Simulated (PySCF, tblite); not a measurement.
# C3HNO: changes of charge, electronic excitations, EPR parameters

Aim: compute the changes of charge, electronic excitations, EPR parameters of C3HNO (`N#CC=C=O`).

Programs: tblite 0.8.0 and PySCF 2.14.0, with routines of our own; each step states its level. All values are computed. Atoms count from 0.

## 1. The starting structure

6 atoms, charge 0, multiplicity 1; geometry from: start built from the parent or by distance geometry.

## 2. Optimising the geometry with GFN2-xTB

The job: settings as JSON, then the geometry in Å.

```
{"job": {"kind": "relax", "xc": "GFN2-xTB", "basis": "xTB"}, "charge": 0, "multiplicity": 1}
N      2.261900    -0.748900     0.064900
C      1.220000    -0.194400     0.127800
C     -0.021300     0.462600     0.270900
C     -1.146200    -0.187000    -0.038200
O     -2.199800    -0.839600    -0.271300
H     -0.108300     1.511300     0.575700
```

The run is started by

```bash
> OMP_NUM_THREADS=1 python redox_run.py task.json out
```

The driver reads the jobs from task.json and runs them one after another.

The log of the run:

```text
step      E/eV     max force
  0    -375.88822    8.019
  1    -375.20944   17.715
  2    -376.40540    3.590
  3    -376.45802    2.227
  4    -376.48754    2.548
  5    -376.50724    0.234
  6    -376.50951    0.139
  7    -376.51073    0.127
  8    -376.51130    0.107
  9    -376.51235    0.082
 10    -376.51271    0.075
 11    -376.51299    0.064
 12    -376.51323    0.057
 13    -376.51342    0.038
 14    -376.51350    0.025
 15    -376.51353    0.021
 16    -376.51356    0.017
 17    -376.51359    0.018
 18    -376.51361    0.015
 19    -376.51363    0.016
 20    -376.51366    0.028
 21    -376.51371    0.035
 22    -376.51376    0.028
 23    -376.51379    0.013
 24    -376.51380    0.009
```

Along the way: (the energy doesn't fall at every step)

| step | energy from step 0 (eV) | largest force (eV/Å) |
| --- | --- | --- |
| 0 | 0.0000 | 8.0192 |
| 1 | 0.6788 | 17.7154 |
| 2 | -0.5172 | 3.5903 |
| 3 | -0.5698 | 2.2274 |
| 4 | -0.5993 | 2.5479 |
| 5 | -0.6190 | 0.2336 |
| 6 | -0.6213 | 0.1389 |
| 7 | -0.6225 | 0.1270 |
| 8 | -0.6231 | 0.1071 |
| 9 | -0.6241 | 0.0820 |
| 10 | -0.6245 | 0.0751 |
| 11 | -0.6248 | 0.0641 |
| 12 | -0.6250 | 0.0566 |
| 13 | -0.6252 | 0.0377 |
| 14 | -0.6253 | 0.0249 |
| 15 | -0.6253 | 0.0215 |
| 16 | -0.6253 | 0.0169 |
| 17 | -0.6254 | 0.0180 |
| 18 | -0.6254 | 0.0151 |
| 19 | -0.6254 | 0.0155 |
| 20 | -0.6254 | 0.0278 |
| 21 | -0.6255 | 0.0347 |
| 22 | -0.6255 | 0.0282 |
| 23 | -0.6256 | 0.0131 |
| 24 | -0.6256 | 0.0093 |

Close pairs (by a distance rule), those that changed most:

| bond | before (Å) | after (Å) | change (Å) |
| --- | --- | --- | --- |
| C3–O4 | 1.261 | 1.154 | -0.107 |
| N0–C1 | 1.182 | 1.145 | -0.037 |
| C2–C3 | 1.335 | 1.304 | -0.032 |
| C2–H5 | 1.096 | 1.078 | -0.017 |
| C1–C2 | 1.412 | 1.405 | -0.006 |

The end geometry stands in the next job.

## 3. Infrared spectrum with GFN2-xTB

The job: settings as JSON, then the geometry in Å.

```
{"job": {"kind": "ir", "xc": "GFN2-xTB", "basis": "xTB"}, "charge": 0, "multiplicity": 1}
N      2.231893    -0.686731     0.067973
C      1.196661    -0.203091     0.144437
C     -0.056514     0.424516     0.246718
C     -1.163075    -0.209667    -0.023565
O     -2.138299    -0.777899    -0.263161
H     -0.064421     1.456852     0.557459
```

The log of the run:

```text
mode    cm-1     km/mol
  1     129.3      6.53
  2     389.0      0.05
  3     389.2      1.76
  4     447.5     27.26
  5     580.2     54.63
  6     604.1     13.65
  7     979.3     15.21
  8    1047.5     31.31
  9    1385.7     13.38
 10    2284.9   1474.49
 11    2390.8    146.83
 12    3084.0     13.80
ZPE 82.013  H(298)-E 97.164  G(298)-E 9.683 kJ/mol  S 293.41 J/(mol K)
```

The strongest bands and the atoms that carry them (share of the mass-weighted mode):

| cm⁻¹ | km/mol | atoms |
| --- | --- | --- |
| 448 | 27.3 | C3 71 %, O4 16 %, C2 11 % |
| 580 | 54.6 | H5 48 %, C2 29 %, C1 19 % |
| 604 | 13.7 | C3 51 %, C1 26 %, O4 11 % |
| 979 | 15.2 | C2 47 %, N0 20 %, H5 13 %, C1 11 % |
| 1048 | 31.3 | H5 79 % |
| 2285 | 1474.5 | C3 66 %, O4 21 % |
| 2391 | 146.8 | C1 58 %, N0 36 % |
| 3084 | 13.8 | H5 93 % |

## 4. Relaxing the molecule at PBE0-D3(BJ)/def2-SVP

The job, as its differences from that of step 3:

```diff
@@ -1,2 +1,2 @@
-{"job": {"kind": "ir", "xc": "GFN2-xTB", "basis": "xTB"}, "charge": 0, "multiplicity": 1}
+{"job": {"xc": "PBE0", "basis": "def2-SVP", "d3": "d3bj", "grid": 1, "kind": "geom"}, "charge": 0, "multiplicity": 1}
 N      2.231893    -0.686731     0.067973
```

The log of the run:

```text
step   0  E = -244.37716831  max force = 0.035119
step   1  E = -244.37927001  max force = 0.002432
step   2  E = -244.37930410  max force = 0.000963
step   3  E = -244.37931189  max force = 0.000382
step   4  E = -244.37931407  max force = 0.000362
optimisation converged
```

Run time: 7 s. Hardware: 1 thread of Arm Neoverse V1, shared host.

The steps of the relaxation:

| step | energy from step 0 (eV) | largest force component (eV/Å) |
| --- | --- | --- |
| 0 | 0.0000 | 1.8059 |
| 1 | -0.0572 | 0.1251 |
| 2 | -0.0581 | 0.0495 |
| 3 | -0.0583 | 0.0196 |
| 4 | -0.0584 | 0.0186 |

Distances of close pairs at the start and the end, largest changes first:

| bond | before (Å) | after (Å) | change (Å) |
| --- | --- | --- | --- |
| C2–C3 | 1.304 | 1.330 | +0.027 |
| C2–H5 | 1.078 | 1.094 | +0.016 |
| N0–C1 | 1.145 | 1.161 | +0.015 |
| C1–C2 | 1.405 | 1.415 | +0.010 |
| C3–O4 | 1.154 | 1.151 | -0.003 |

The end geometry stands in the next job.

| at the end point | value |
| --- | --- |
| point group (found at 0.08 Å tolerance) | Cs |
| rotational constants (GHz, main isotopes) | 30.035, 2.784, 2.548 |
| dipole moment (D) | 3.57 |

## 5. Harmonic vibrations (C3HNO): PBE0-D3(BJ)/def2-SVP

The job: settings as JSON, then the geometry in Å.

```
{"job": {"xc": "PBE0", "basis": "def2-SVP", "d3": "d3bj", "grid": 2, "kind": "hessian"}, "charge": 0, "multiplicity": 1}
N      2.275668    -0.672530     0.024638
C      1.228991    -0.179642     0.116274
C     -0.043015     0.430419     0.231817
C     -1.166261    -0.247967     0.013156
O     -2.151325    -0.814815    -0.169059
H     -0.140640     1.485106     0.506942
```

The log of the run:

```text
coarse grid: 6032 points
cycle   1  E = -244.2121164124  dE =  8.877e-01  |g| = 7.514e-01  |ddm| = 3.099e+00
cycle   2  E = -243.6501948078  dE =  5.619e-01  |g| = 1.825e+00  |ddm| = 1.832e+00
cycle   3  E = -244.3322774678  dE = -6.821e-01  |g| = 1.674e-01  |ddm| = 1.322e+00
cycle   4  E = -244.3385893794  dE = -6.312e-03  |g| = 7.405e-02  |ddm| = 2.356e-01
cycle   5  E = -244.3399588199  dE = -1.369e-03  |g| = 1.203e-02  |ddm| = 7.797e-02
cycle   6  E = -244.3399827115  dE = -2.389e-05  |g| = 7.730e-03  |ddm| = 1.477e-02
cycle   7  E = -244.3399947470  dE = -1.204e-05  |g| = 1.697e-03  |ddm| = 6.106e-03
cycle   8  E = -244.3399954095  dE = -6.625e-07  |g| = 2.136e-04  |ddm| = 1.719e-03
final grid: 61200 points
cycle   9  E = -244.3792993913  dE =  3.727e-06  |g| = 9.828e-03  |ddm| = 1.854e-02
cycle  10  E = -244.3792260414  dE =  7.335e-05  |g| = 2.161e-02  |ddm| = 2.079e-02
cycle  11  E = -244.3793185550  dE = -9.251e-05  |g| = 1.029e-03  |ddm| = 1.479e-02
cycle  12  E = -244.3793187363  dE = -1.813e-07  |g| = 5.352e-04  |ddm| = 1.147e-03
cycle  13  E = -244.3793188010  dE = -6.469e-08  |g| = 3.697e-05  |ddm| = 3.879e-04
cycle  14  E = -244.3793188014  dE = -3.607e-10  |g| = 1.039e-05  |ddm| = 4.803e-05
cycle  15  E = -244.3793188014  dE = -2.120e-11  |g| = 4.821e-06  |ddm| = 1.769e-05
converged SCF energy = -244.3793188014

mode    cm-1
  1     140.4
  2     403.5
  3     418.9
  4     524.3
  5     611.4
  6     661.3
  7     995.6
  8    1116.3
  9    1432.7
 10    2315.3
 11    2394.8
 12    3211.7
ZPE 85.091  H(298)-E 99.772  G(298)-E 13.042 kJ/mol  S 290.90 J/(mol K)
```

It took 32 s on 1 thread of Arm Neoverse V1, shared host; peak memory 1.1 GiB.

Zero-point energy 85.09 kJ/mol (xTB gave 82.01).

## 6. Single point (C₃HNO): wB97X-D3(BJ)/ma-def2-TZVP

Geometry: PBE0-D3(BJ)/def2-SVP.

The job: settings as JSON, then the geometry in Å.

```
{"job": {"kind": "sp", "xc": "wB97X", "basis": "ma-def2-TZVP", "d3": "d3bj", "grid": 2}, "charge": 0, "multiplicity": 1}
N      2.275668    -0.672530     0.024638
C      1.228991    -0.179642     0.116274
C     -0.043015     0.430419     0.231817
C     -1.166261    -0.247967     0.013156
O     -2.151325    -0.814815    -0.169059
H     -0.140640     1.485106     0.506942
```

The log of the run:

```text
coarse grid: 6032 points
cycle   1  E = -244.8376440737  dE =  1.016e+00  |g| = 8.589e-01  |ddm| = 2.220e+00
cycle   2  E = -244.6239964948  dE =  2.136e-01  |g| = 1.442e+00  |ddm| = 1.232e+00
cycle   3  E = -245.0088875482  dE = -3.849e-01  |g| = 9.027e-02  |ddm| = 6.936e-01
cycle   4  E = -245.0104295063  dE = -1.542e-03  |g| = 4.891e-02  |ddm| = 1.031e-01
cycle   5  E = -245.0110265257  dE = -5.970e-04  |g| = 1.107e-02  |ddm| = 4.965e-02
cycle   6  E = -245.0110639471  dE = -3.742e-05  |g| = 6.588e-03  |ddm| = 1.675e-02
cycle   7  E = -245.0110752736  dE = -1.133e-05  |g| = 2.133e-03  |ddm| = 5.763e-03
cycle   8  E = -245.0110775718  dE = -2.298e-06  |g| = 5.968e-04  |ddm| = 4.019e-03
final grid: 61200 points
cycle   9  E = -245.0028627117  dE = -2.302e-05  |g| = 4.710e-03  |ddm| = 6.770e-02
cycle  10  E = -245.0028592524  dE =  3.459e-06  |g| = 6.586e-03  |ddm| = 5.610e-03
cycle  11  E = -245.0028662978  dE = -7.045e-06  |g| = 3.246e-04  |ddm| = 2.969e-03
cycle  12  E = -245.0028663087  dE = -1.094e-08  |g| = 3.095e-04  |ddm| = 3.946e-04
cycle  13  E = -245.0028663281  dE = -1.934e-08  |g| = 4.870e-05  |ddm| = 1.942e-04
cycle  14  E = -245.0028663288  dE = -6.976e-10  |g| = 1.412e-05  |ddm| = 5.989e-05
converged SCF energy = -245.0028663288
```

It took 5.1 s on 1 thread of Arm Neoverse V1, shared host; peak memory 0.61 GiB.

## 7. Single point (C₃HNO+ (doublet)): wB97X-D3(BJ)/ma-def2-TZVP

Geometry: PBE0-D3(BJ)/def2-SVP, that of another charge or spin state.

The job: settings as JSON, then the geometry in Å.

```
{"job": {"kind": "sp", "xc": "wB97X", "basis": "ma-def2-TZVP", "d3": "d3bj", "grid": 2}, "charge": 1, "multiplicity": 2}
N      2.275668    -0.672530     0.024638
C      1.228991    -0.179642     0.116274
C     -0.043015     0.430419     0.231817
C     -1.166261    -0.247967     0.013156
O     -2.151325    -0.814815    -0.169059
H     -0.140640     1.485106     0.506942
```

The log of the run:

```text
final grid: 61200 points
cycle   1  E = -244.6169099347  dE = -2.757e-02  |g| = 1.198e-01  |ddm| = 2.913e-01
cycle   2  E = -244.6195235354  dE = -2.614e-03  |g| = 1.022e-01  |ddm| = 1.424e-01
cycle   3  E = -244.6234204551  dE = -3.897e-03  |g| = 4.478e-02  |ddm| = 6.460e-02
cycle   4  E = -244.6241952579  dE = -7.748e-04  |g| = 9.740e-03  |ddm| = 2.410e-02
cycle   5  E = -244.6243559832  dE = -1.607e-04  |g| = 5.424e-03  |ddm| = 1.550e-02
cycle   6  E = -244.6244326404  dE = -7.666e-05  |g| = 2.083e-03  |ddm| = 1.244e-02
cycle   7  E = -244.6244473464  dE = -1.471e-05  |g| = 1.223e-03  |ddm| = 5.643e-03
cycle   8  E = -244.6244507562  dE = -3.410e-06  |g| = 8.183e-04  |ddm| = 2.141e-03
cycle   9  E = -244.6244524559  dE = -1.700e-06  |g| = 4.202e-04  |ddm| = 1.728e-03
cycle  10  E = -244.6244528418  dE = -3.859e-07  |g| = 1.798e-04  |ddm| = 8.350e-04
cycle  11  E = -244.6244529855  dE = -1.437e-07  |g| = 7.492e-05  |ddm| = 7.381e-04
cycle  12  E = -244.6244530031  dE = -1.764e-08  |g| = 3.711e-05  |ddm| = 2.152e-04
cycle  13  E = -244.6244530063  dE = -3.186e-09  |g| = 3.337e-05  |ddm| = 7.614e-05
converged SCF energy = -244.6244530063
```

Run time: 11 s. Hardware: 1 thread of Arm Neoverse V1, shared host; peak memory 0.63 GiB.

## 8. Geometry optimisation with GFN2-xTB

This step treats C3HNO+ (doublet), labelled `N#C[CH]C#[O+]` (the label fixes atoms and charge, not where charge and spin sit).

The job: settings as JSON, then the geometry in Å.

```
{"job": {"kind": "relax", "xc": "GFN2-xTB", "basis": "xTB"}, "charge": 1, "multiplicity": 2}
N      2.291900    -0.678600     0.019400
C      1.218300    -0.171000     0.093300
C     -0.025600     0.422800     0.235000
C     -1.168800    -0.233300    -0.007400
O     -2.154500    -0.818700    -0.157700
H     -0.151600     1.483400     0.498200
```

The log of the run:

```text
step      E/eV     max force
  0    -361.12305    4.425
  1    -360.40278   14.826
  2    -361.26428    1.655
  3    -361.26902    1.577
  4    -361.28490    0.394
  5    -361.28814    0.301
  6    -361.29307    0.184
  7    -361.29388    0.146
  8    -361.29559    0.101
  9    -361.29617    0.097
 10    -361.29686    0.072
 11    -361.29726    0.063
 12    -361.29748    0.033
 13    -361.29753    0.020
 14    -361.29757    0.021
 15    -361.29761    0.025
 16    -361.29764    0.023
 17    -361.29767    0.021
 18    -361.29771    0.028
 19    -361.29777    0.035
 20    -361.29784    0.034
 21    -361.29788    0.019
 22    -361.29789    0.008
```

Along the way: (the energy doesn't fall at every step)

| step | energy from step 0 (eV) | largest force (eV/Å) |
| --- | --- | --- |
| 0 | 0.0000 | 4.4248 |
| 1 | 0.7203 | 14.8261 |
| 2 | -0.1412 | 1.6551 |
| 3 | -0.1460 | 1.5768 |
| 4 | -0.1619 | 0.3938 |
| 5 | -0.1651 | 0.3008 |
| 6 | -0.1700 | 0.1837 |
| 7 | -0.1708 | 0.1455 |
| 8 | -0.1725 | 0.1010 |
| 9 | -0.1731 | 0.0975 |
| 10 | -0.1738 | 0.0718 |
| 11 | -0.1742 | 0.0627 |
| 12 | -0.1744 | 0.0326 |
| 13 | -0.1745 | 0.0201 |
| 14 | -0.1745 | 0.0207 |
| 15 | -0.1746 | 0.0248 |
| 16 | -0.1746 | 0.0232 |
| 17 | -0.1746 | 0.0214 |
| 18 | -0.1747 | 0.0282 |
| 19 | -0.1747 | 0.0347 |
| 20 | -0.1748 | 0.0339 |
| 21 | -0.1748 | 0.0193 |
| 22 | -0.1748 | 0.0081 |

Distances of close pairs at the start and the end, largest changes first:

| bond | before (Å) | after (Å) | change (Å) |
| --- | --- | --- | --- |
| N0–C1 | 1.190 | 1.152 | -0.038 |
| C3–O4 | 1.156 | 1.121 | -0.035 |
| C2–C3 | 1.340 | 1.354 | +0.013 |
| C2–H5 | 1.100 | 1.095 | -0.005 |
| C1–C2 | 1.386 | 1.388 | +0.002 |

The next job starts from the end point, and lists it.

## 9. Infrared spectrum with GFN2-xTB

The job: settings as JSON, then the geometry in Å.

```
{"job": {"kind": "ir", "xc": "GFN2-xTB", "basis": "xTB"}, "charge": 1, "multiplicity": 2}
N      2.273484    -0.623533     0.023461
C      1.216954    -0.173193     0.108556
C     -0.039798     0.405098     0.217121
C     -1.197006    -0.264180     0.004485
O     -2.164833    -0.803680    -0.166982
H     -0.079138     1.464040     0.493978
```

The log of the run:

```text
mode    cm-1     km/mol
  1     139.4      5.87
  2     181.6      0.28
  3     391.0      0.25
  4     420.2      0.04
  5     598.6     10.36
  6     666.6     57.77
  7     951.8     16.58
  8    1010.5     22.05
  9    1335.4     60.11
 10    2216.4    347.87
 11    2310.5    743.48
 12    2910.6    205.00
ZPE 78.552  H(298)-E 94.343  G(298)-E 3.709 kJ/mol  S 303.99 J/(mol K)
```

Which atoms move in the most intense modes:

| cm⁻¹ | km/mol | atoms |
| --- | --- | --- |
| 599 | 10.4 | C3 50 %, C1 25 %, O4 12 % |
| 667 | 57.8 | H5 41 %, C2 40 %, C3 10 % |
| 952 | 16.6 | C2 50 %, N0 17 %, O4 11 % |
| 1010 | 22.1 | H5 85 % |
| 1335 | 60.1 | C2 76 %, O4 12 % |
| 2216 | 347.9 | C1 52 %, N0 34 % |
| 2310 | 743.5 | C3 57 %, O4 27 % |
| 2911 | 205.0 | H5 93 % |

## 10. Relaxing the molecule at PBE0-D3(BJ)/def2-SVP

This step treats C3HNO+ (doublet), labelled `N#C[CH]C#[O+]` (the label fixes atoms and charge, not where charge and spin sit).

The job, as its differences from that of step 9:

```diff
@@ -1,2 +1,2 @@
-{"job": {"kind": "ir", "xc": "GFN2-xTB", "basis": "xTB"}, "charge": 1, "multiplicity": 2}
+{"job": {"xc": "PBE0", "basis": "def2-SVP", "d3": "d3bj", "grid": 1, "kind": "geom"}, "charge": 1, "multiplicity": 2}
 N      2.273484    -0.623533     0.023461
```

The log of the run:

```text
step   0  E = -244.00854881  max force = 0.055563
step   1  E = -244.01153589  max force = 0.006815
step   2  E = -244.01164799  max force = 0.001416
step   3  E = -244.01165636  max force = 0.000257
optimisation converged
```

Run time: 9.6 s. Hardware: 1 thread of Arm Neoverse V1, shared host.

Step by step:

| step | energy from step 0 (eV) | largest force component (eV/Å) |
| --- | --- | --- |
| 0 | 0.0000 | 2.8572 |
| 1 | -0.0813 | 0.3504 |
| 2 | -0.0843 | 0.0728 |
| 3 | -0.0846 | 0.0132 |

Distances of close pairs at the start and the end, largest changes first:

| bond | before (Å) | after (Å) | change (Å) |
| --- | --- | --- | --- |
| C2–C3 | 1.354 | 1.392 | +0.038 |
| N0–C1 | 1.152 | 1.177 | +0.026 |
| C2–H5 | 1.095 | 1.104 | +0.009 |
| C1–C2 | 1.388 | 1.380 | -0.008 |
| C3–O4 | 1.121 | 1.122 | +0.001 |

The end geometry stands in the next job.

| at the end point | value |
| --- | --- |
| point group (found at 0.08 Å tolerance) | Cs |
| rotational constants (GHz, main isotopes) | 29.132, 2.788, 2.545 |
| ⟨S²⟩ | 0.774 |

## 11. Harmonic vibrations (C3HNO+ (doublet), N#C[CH]C#[O+]): PBE0-D3(BJ)/def2-SVP

The job: settings as JSON, then the geometry in Å.

```
{"job": {"xc": "PBE0", "basis": "def2-SVP", "d3": "d3bj", "grid": 2, "kind": "hessian"}, "charge": 1, "multiplicity": 2}
N      2.286632    -0.635245     0.020975
C      1.218898    -0.147509     0.112511
C     -0.021784     0.445969     0.227907
C     -1.180248    -0.291991     0.003238
O     -2.128940    -0.865202    -0.172726
H     -0.145938     1.509568     0.497199
```

The log of the run:

```text
coarse grid: 6032 points
cycle   1  E = -243.7902594771  dE =  1.298e+00  |g| = 5.860e-01  |ddm| = 2.179e+00
cycle   2  E = -242.8239374560  dE =  9.663e-01  |g| = 1.626e+00  |ddm| = 1.539e+00
cycle   3  E = -243.9663825992  dE = -1.142e+00  |g| = 8.909e-02  |ddm| = 1.127e+00
cycle   4  E = -243.9691083620  dE = -2.726e-03  |g| = 7.165e-02  |ddm| = 1.601e-01
cycle   5  E = -243.9711964244  dE = -2.088e-03  |g| = 3.417e-02  |ddm| = 7.268e-02
cycle   6  E = -243.9718023079  dE = -6.059e-04  |g| = 9.789e-03  |ddm| = 3.005e-02
cycle   7  E = -243.9719367102  dE = -1.344e-04  |g| = 4.395e-03  |ddm| = 1.708e-02
cycle   8  E = -243.9719897335  dE = -5.302e-05  |g| = 2.400e-03  |ddm| = 1.398e-02
cycle   9  E = -243.9719984372  dE = -8.704e-06  |g| = 1.137e-03  |ddm| = 5.245e-03
final grid: 61200 points
cycle  10  E = -244.0116453096  dE =  2.358e-06  |g| = 7.213e-03  |ddm| = 1.285e-02
cycle  11  E = -244.0115608905  dE =  8.442e-05  |g| = 1.662e-02  |ddm| = 1.413e-02
cycle  12  E = -244.0116663019  dE = -1.054e-04  |g| = 8.290e-04  |ddm| = 9.726e-03
cycle  13  E = -244.0116667246  dE = -4.227e-07  |g| = 5.188e-04  |ddm| = 1.136e-03
cycle  14  E = -244.0116669616  dE = -2.370e-07  |g| = 2.963e-04  |ddm| = 6.166e-04
cycle  15  E = -244.0116671625  dE = -2.010e-07  |g| = 1.363e-04  |ddm| = 8.875e-04
cycle  16  E = -244.0116672034  dE = -4.086e-08  |g| = 3.391e-05  |ddm| = 4.627e-04
cycle  17  E = -244.0116672059  dE = -2.464e-09  |g| = 1.712e-05  |ddm| = 1.266e-04
cycle  18  E = -244.0116672061  dE = -2.004e-10  |g| = 7.028e-06  |ddm| = 2.248e-05
cycle  19  E = -244.0116672061  dE = -5.639e-11  |g| = 2.411e-06  |ddm| = 1.249e-05
converged SCF energy = -244.0116672061

mode    cm-1
  1     137.2
  2     349.6
  3     386.3
  4     448.5
  5     631.9
  6     684.0
  7     974.5
  8    1108.0
  9    1386.4
 10    2170.2
 11    2381.6
 12    3133.8
ZPE 82.494  H(298)-E 97.533  G(298)-E 8.392 kJ/mol  S 298.98 J/(mol K)
```

Wall time 84 s (1 thread of Arm Neoverse V1, shared host); peak memory 1.2 GiB.

Zero-point energy 82.49 kJ/mol (xTB gave 78.55).

## 12. Single point (C₃HNO): wB97X-D3(BJ)/ma-def2-TZVP

Geometry: PBE0-D3(BJ)/def2-SVP, that of another charge or spin state.

The job: settings as JSON, then the geometry in Å.

```
{"job": {"kind": "sp", "xc": "wB97X", "basis": "ma-def2-TZVP", "d3": "d3bj", "grid": 2}, "charge": 0, "multiplicity": 1}
N      2.286632    -0.635245     0.020975
C      1.218898    -0.147509     0.112511
C     -0.021784     0.445969     0.227907
C     -1.180248    -0.291991     0.003238
O     -2.128940    -0.865202    -0.172726
H     -0.145938     1.509568     0.497199
```

The log of the run:

```text
coarse grid: 6032 points
cycle   1  E = -244.8260125527  dE =  1.010e+00  |g| = 8.603e-01  |ddm| = 2.213e+00
cycle   2  E = -244.6239683482  dE =  2.020e-01  |g| = 1.419e+00  |ddm| = 1.241e+00
cycle   3  E = -245.0009238533  dE = -3.770e-01  |g| = 9.462e-02  |ddm| = 6.958e-01
cycle   4  E = -245.0026392741  dE = -1.715e-03  |g| = 5.148e-02  |ddm| = 1.073e-01
cycle   5  E = -245.0033274527  dE = -6.882e-04  |g| = 9.402e-03  |ddm| = 5.099e-02
cycle   6  E = -245.0033622490  dE = -3.480e-05  |g| = 5.558e-03  |ddm| = 1.530e-02
cycle   7  E = -245.0033705238  dE = -8.275e-06  |g| = 2.206e-03  |ddm| = 6.483e-03
final grid: 61200 points
cycle   8  E = -244.9953994542  dE = -2.212e-05  |g| = 7.001e-03  |ddm| = 6.658e-02
cycle   9  E = -244.9953926521  dE =  6.802e-06  |g| = 9.603e-03  |ddm| = 7.479e-03
cycle  10  E = -244.9954077188  dE = -1.507e-05  |g| = 2.500e-04  |ddm| = 4.224e-03
cycle  11  E = -244.9954077470  dE = -2.824e-08  |g| = 2.444e-04  |ddm| = 4.573e-04
cycle  12  E = -244.9954077600  dE = -1.300e-08  |g| = 7.090e-05  |ddm| = 1.853e-04
cycle  13  E = -244.9954077623  dE = -2.261e-09  |g| = 3.497e-05  |ddm| = 1.074e-04
converged SCF energy = -244.9954077623
```

Run time: 4.8 s. Hardware: 1 thread of Arm Neoverse V1, shared host; peak memory 0.58 GiB.

(Part 1 of 4 ends here.)
